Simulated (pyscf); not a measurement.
Optimised with ωB97X-D3(BJ)/def2-SVP in PySCF.

Q: H₂N–Si•(Cl)–Cl (SMILES N[Si](Cl)Cl) + HF (SMILES F) → H₂N–Si(F)(Cl)–Cl (SMILES N[Si](F)(Cl)Cl) + H• (SMILES [H])
Surface: doublet. Broken: F–H. Formed: F–Si. Give ΔE‡ and ΔE from ωB97M-D3(BJ)/def2-TZVP, relative to the separated reactants.

A: ΔE‡ = 17.1 kcal/mol, ΔE = -20.7 kcal/mol. Zero-point energy shifts the barrier by -1.1 kcal/mol. It is an atom transfer, with an imaginary mode of 786i cm⁻¹. On the reactant side the descent ends in a complex (not fully relaxed), 5.9 kcal/mol under the separated species and 22.9 kcal/mol under the saddle at ωB97X-D3(BJ)/def2-TZVP. At the saddle there is also a short H–Si contact that neither side keeps. This saddle turned up in a search for another step; its sides and bond changes are read from the two ends of the descent. One saddle was located; it need not be the lowest between these sides. The angle at the transferred F is 55°: a side-on saddle.
